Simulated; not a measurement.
Input:
A basis named .json is the Basis Set Exchange file of that set.

Input:
```yaml
crystal:
  periodic: [false, false, false]
  atoms:
    - {symbol: C, position_ang: [-0.15861997, -0.44840327, 0.84420222]}
    - {symbol: N, position_ang: [-0.05110176, 0.87639105, 0.02017386]}
    - {symbol: C, position_ang: [-0.06304151, -0.43537575, -0.65724438]}
    - {symbol: H, position_ang: [0.92160219, 1.19925050, -0.01676903]}
    - {symbol: H, position_ang: [-0.95121643, -0.63771648, -1.26523745]}
    - {symbol: H, position_ang: [0.86217217, -0.68803607, 1.21639129]}
    - {symbol: H, position_ang: [0.85512331, -0.70556113, -1.19734895]}
basis:
  gaussian:
    orbitals: aug-cc-pVQZ
    fitting: {mean_field: def2-universal-jkfit, correlation: aug-cc-pVQZ-RIFIT.json}
total_charge: -1
magnetization: {spin_polarized: false}
correlation: {method: mp2, electrons: outside_noble_gas}
```

Task: Which total energy does the run end on?

Result: -133.02452 Eh (RI-MP2/aug-cc-pVQZ). The basis has 424 functions.

It need not be the lowest isomer of its formula. Whether it binds its extra electron was not tested at this geometry.
